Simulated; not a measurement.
Two spin states of each member, CXY, Y = methyl. Gas-phase values, no solvent. Strings in code marks are SMILES.

Quantity: adiabatic spin-state energy, in kcal/mol. Some species have an unstable restricted or a spin-contaminated DFT solution; their geometries come from it and their DFT energies are left out. Coupled cluster starts from unrestricted HF for open shells and from restricted HF for singlets.

A: `C#C[C]C`: multiplicity 3 minus multiplicity 1 (the carbon chain is nearly linear in both states; the singlet relaxed to the bond-shifted form `CC#C[CH]`, with the carbene centre on the terminal carbon)
B: `[C-]#[N+][C]C`: multiplicity 3 minus multiplicity 1
C: `C[C]O`: multiplicity 3 minus multiplicity 1
D: `B[C]C`: multiplicity 3 minus multiplicity 1
E: `C[C]Cl`: multiplicity 3 minus multiplicity 1
F: `C[C]C#N`: multiplicity 3 minus multiplicity 1

Problem. Order them by adiabatic spin-state energy (lowest first) at the level frozen-core fic-MRCISD+Q@CASSCF(6e,6o)/cc-pVTZ // B3LYP-D3(BJ)/def2-TZVP.

Solution. A (-9.77 kcal/mol), F (-9.10 kcal/mol), B (3.38 kcal/mol), E (11.0 kcal/mol), D (14.7 kcal/mol), C (32.5 kcal/mol)
